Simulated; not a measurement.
C₄H₅, charge -1, quintet, at a GFN2-xTB geometry of the parent state (a higher spin typed on purpose: for a closed-shell molecule this is an excited state) (a gas-phase anion, which may not be bound at this level); B3LYP/def2-SV(P).

Here is a job for the program.
Input:
```yaml
crystal:
  periodic: [false, false, false]
  atoms:
    - {symbol: C, position_ang: [-0.00335947, -0.71313637, 0.73014498]}
    - {symbol: C, position_ang: [0.05807930, 0.67991703, 0.79159473]}
    - {symbol: C, position_ang: [-0.05867858, -0.80712934, -0.66134835]}
    - {symbol: C, position_ang: [0.00338121, 0.71775244, -0.73487114]}
    - {symbol: H, position_ang: [-0.00697050, -1.47967539, 1.51496629]}
    - {symbol: H, position_ang: [-0.48704778, 1.36116449, 1.45853372]}
    - {symbol: H, position_ang: [0.48642934, -1.49244489, -1.32412223]}
    - {symbol: H, position_ang: [0.89376966, 1.13784104, -1.23176299]}
    - {symbol: H, position_ang: [-0.88271553, 1.20869220, -1.17073608]}
basis:
  gaussian:
    orbitals: def2-SV_P_.json
hamiltonian:
  xc: b3lyp
total_charge: -1
magnetization: {spin_polarized: false, initial_magnetization: 4}
```
The basis file holds def2-SV(P) in the JSON format of the Basis Set Exchange.

**Question.** Write the output that the program gives for this input, abridged.

**Answer.** 
```
Functional definition: B3LYP
748 factors; integrals over basis functions are off by at most 8.5e-4 eV
mean field evaluation 1: about -4212.6047 eV, gradient 1.8e1 eV
mean field evaluation 2: about -4212.8929 eV, gradient 1.8e1 eV
mean field evaluation 4: about -4213.9227 eV, gradient 5.2e0 eV
mean field evaluation 8: about -4214.0244 eV, gradient 6.4e-1 eV
mean field evaluation 16: about -4214.0262 eV, gradient 4.5e-3 eV
mean field evaluation 32: about -4213.5834 eV, gradient 9.9e-6 eV
mean field evaluation 64: about -4213.8279 eV, gradient 9.9e-1 eV
a density is far from that of the atoms, so the factors are made again for it
792 factors; integrals over basis functions are off by at most 8.6e-4 eV
mean field -4214.02614100 eV, -154.8626043123 hartree, gradient 2.0e-5 eV, S^2 6.000000; 0 other end points of the search recorded, 0 dependent functions left out
reference -4214.02636542 eV, -154.8626125595 hartree; 17, 13 occupied and 49, 53 virtual orbitals, 792 factors
Total energy: -4214.02636542 eV, -154.8626125595 hartree
```
